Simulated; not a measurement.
Input file:

```yaml
crystal:
  periodic: [false, false, false]
  atoms:
    - {symbol: Al, position_ang: [0.000000, 0.000000, 0.527635]}
    - {symbol: C, position_ang: [0.000000, 0.000000, -1.397228]}
    - {symbol: H, position_ang: [0.000000, 1.398998, 1.262610]}
    - {symbol: H, position_ang: [0.000000, -1.398998, 1.262610]}
basis:
  gaussian: {orbitals: def2-SVPD}
magnetization: {spin_polarized: true, initial_magnetization: 3}
hamiltonian: {xc: {name: PBE0}}
correlation: {method: ccsd, electrons: valence}
output: {forces: true}
```

```sh
$ dft run in.yaml --threads 1 --pin off --events-out ev --progress --plain --max-ram 2393MiB
```

Output:

```
572 factors; integrals over basis functions are off by at most 9.8e-4 eV
mean field evaluation 1: about -7652.4184 eV, gradient 9.9e0 eV
mean field evaluation 2: about -7652.4411 eV, gradient 9.8e0 eV
mean field evaluation 4: about -7653.1526 eV, gradient 1.4e0 eV
mean field evaluation 8: about -7653.1781 eV, gradient 2.3e-2 eV
mean field evaluation 16: about -7653.1781 eV, gradient 7.0e-6 eV
mean field -7653.17811664 eV, -281.2491082762 hartree, gradient 7.1e-6 eV, S^2 3.752585; 0 other end points of the search recorded, 0 dependent functions left out
6 core orbitals not correlated: weight in the atoms' cores, before any rotation towards them, 1.000 or more for the frozen orbitals, at most 0.000 for the correlated occupied ones
reference -7638.02106998 eV, -280.6920970853 hartree; 6, 3 occupied and 48, 51 virtual orbitals, 572 factors
second order -3.69710643 eV of doubles, -0.15956762 eV of singles
cycle   1  -4.42493526 eV  change   -5.7e-1 eV  update   5.5e-2
cycle   2  -4.60918786 eV  change   -1.8e-1 eV  update   1.8e-2
cycle   3  -4.63157175 eV  change   -2.2e-2 eV  update   5.9e-3
cycle   4  -4.63361586 eV  change   -2.0e-3 eV  update   2.7e-3
cycle   5  -4.63377128 eV  change   -1.6e-4 eV  update   1.0e-3
cycle   6  -4.63391111 eV  change   -1.4e-4 eV  update   3.5e-4
cycle   7  -4.63396536 eV  change   -5.4e-5 eV  update   1.4e-4
cycle   8  -4.63397181 eV  change   -6.4e-6 eV  update   4.6e-5
cycle   9  -4.63395814 eV  change    1.4e-5 eV  update   1.6e-5
cycle  10  -4.63395613 eV  change    2.0e-6 eV  update   6.9e-6
cycle  11  -4.63395634 eV  change   -2.1e-7 eV  update   2.8e-6
the calculation of the forces begins
Total energy: -7642.65502633 eV, -280.8623918399 hartree
Atom 0 at     0.000000     0.000000     0.527635 Å, force     0.000000     0.000000     0.263063 eV/Å
Atom 1 at     0.000000     0.000000    -1.397228 Å, force     0.000000    -0.000000    -0.257874 eV/Å
Atom 2 at     0.000000     1.398998     1.262610 Å, force    -0.000000    -0.057774    -0.002595 eV/Å
Atom 3 at     0.000000    -1.398998     1.262610 Å, force     0.000000     0.057774    -0.002595 eV/Å
Dipole moment:    -0.000000     0.000000     0.163445 e Å
```

Forces (eV/Å):
```
Al   0.000  0.000  0.263
C    0.000  0.000 -0.258
H    0.000 -0.058 -0.003
H    0.000  0.058 -0.003
```

Ran on 1 thread of Intel Xeon Platinum 8488C, shared host: 5.5 s wall, 0.23 GiB peak host memory.
